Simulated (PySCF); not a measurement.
Molecule: `CC(C)(F)Cl`, C₃H₆ClF.

Atom-mapped SMILES (the numbers label the heavy atoms): `[CH3:1][C:2]([CH3:3])([F:4])[Cl:5]`; H(Xn) means a hydrogen on atom n.

Spin–spin couplings on one PBE0-D3(BJ)/def2-SVP geometry, PySCF, gas phase, non-relativistic, equivalent pairs averaged (spin–dipole term only in couplings to heteroatoms); isotopes $^{13}$C, $^{19}$F, $^{1}$H; basis pcJ-1.

Question: How do the couplings (Hz) change with the functional? Times are CPU seconds on shared hosts with different chips, so compare them loosely.

Answer: 
```tsv
functional	functions	$^{1}J$(C2,F4)	$^{1}J$(C1,H(C1))	$^{1}J$(C1,C2)	$^{2}J$(C1,F4)	$^{2}J$(H(C1),H(C1))	$^{2}J$(C2,H(C1))	$^{3}J$(F4,H(C1))	core-s
HF	199	-181.3	164.0	76.7	32.0	-29.0	-13.9	20.8	16
LDA	199	-326.9	103.9	29.4	18.2	-8.7	-1.6	16.7	15
PBE	199	-336.2	124.7	39.3	22.0	-12.5	-3.0	17.2	19
KT2	199	-333.2	131.0	29.6	16.0	-17.2	-3.6	17.1	20
B3LYP	199	-309.4	136.6	46.2	25.1	-14.0	-3.6	18.7	19
PBE0	199	-301.5	128.7	44.6	24.8	-14.6	-4.5	17.7	20
B97-2	199	-295.5	122.8	43.7	23.3	-12.7	-3.9	17.2	20
BHandHLYP	199	-264.5	146.6	55.5	28.8	-17.3	-5.6	19.8	23
CAM-B3LYP	199	-292.3	134.0	46.4	25.6	-14.3	-3.8	18.5	28
```

Hardware used for the timed runs behind this: one thread of Arm Neoverse V1 (where recorded). Some machines were shared with other jobs.
